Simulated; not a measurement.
## Smallest direct gap on the k points sampled of SnSe (Pnma, No. 62) at several levels of theory

No measured gap is used here.

| level (code) | value (eV) | cell (Å³/atom) |
|---|---|---|
| LDA | 0.44 | 25.13 |
| PBE | [?] | 28.30 |
| PBE-D3(BJ) | 0.54 | 26.24 |
| r²SCAN | 1.40 | 28.28 |
| G0W0@PBEsol | 1.21 | 26.41 |

What belongs in the gaps?


- PBE, value (eV): 0.91

At these levels the smallest gap is indirect and lower: LDA 0.33, PBE 0.62, PBE-D3(BJ) 0.43, r²SCAN 1.01, G0W0@PBEsol 0.92 eV. Computed values are for a static lattice. Levels without +SOC have no spin–orbit coupling; where heavier elements are present it shifts gaps, mostly down, and can invert bands.  G0W0@PBEsol: the direct gap is uncertain by about 0.4 eV, since it changes strongly with the k points sampled; filled d or f shells below the valence bands can shift G0W0 gaps through exchange with them, which wasn't tested here. Values are at the level's own relaxed cell; G0W0@PBEsol at the measured cell. Cutoffs differ between the levels. The program's density-functional and Hartree–Fock values are scalar-relativistic unless marked +SOC, with PAW data made under PBE.
